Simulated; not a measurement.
in.yaml

```yaml
crystal:
  periodic: [false, false, false]
  atoms:
    - {symbol: Zr, position_ang: [-0.322033, 0.002304, 0.001857]}
    - {symbol: C, position_ang: [1.875767, -0.013423, -0.010815]}
    - {symbol: H, position_ang: [2.257307, -1.044154, -0.007965]}
    - {symbol: H, position_ang: [2.273461, 0.502143, 0.874634]}
    - {symbol: H, position_ang: [2.263133, 0.493396, -0.905841]}
basis:
  gaussian: {orbitals: def2-SVP}
magnetization: {spin_polarized: true, initial_magnetization: 3}
hamiltonian: {xc: {name: PBE}}
correlation: {method: rpa, electrons: outside_noble_gas}
```

```sh
$ dft run in.yaml --threads 1 --pin off --events-out ev --progress --plain --max-ram 2393MiB
```

Output:

```
636 factors; integrals over basis functions are off by at most 1.1e-3 eV
mean field evaluation 1: about -2348.3338 eV, gradient 4.5e1 eV
mean field evaluation 2: about -2348.3273 eV, gradient 4.5e1 eV
mean field evaluation 4: about -2358.7941 eV, gradient 1.4e1 eV
mean field evaluation 8: about -2360.3033 eV, gradient 1.1e-1 eV
mean field evaluation 16: about -2360.3005 eV, gradient 7.4e-5 eV
mean field evaluation 32: about -2360.0642 eV, gradient 1.3e-5 eV
mean field evaluation 64: about -2360.1881 eV, gradient 2.8e-6 eV
mean field evaluation 96: about -2360.2615 eV, gradient 1.1e0 eV
mean field evaluation 128: about -2360.0042 eV, gradient 2.8e0 eV
mean field evaluation 160: about -2360.0716 eV, gradient 1.9e0 eV
mean field -2360.30047650 eV, -86.7394426423 hartree, gradient 5.4e-6 eV, S^2 3.754122; 12 other end points of the search recorded, 0 dependent functions left out
5 core orbitals not correlated: weight in the atoms' cores, before any rotation towards them, 0.998 or more for the frozen orbitals, at most 0.001 for the correlated occupied ones
reference -2340.15980136 eV, -85.9992864827 hartree; 7, 4 occupied and 48, 51 virtual orbitals, 636 factors
Total energy: -2350.29323772 eV, -86.3716834002 hartree
```

Ran on 1 thread of Intel Xeon 6975P-C, shared host: 13 s wall, 0.18 GiB peak host memory.
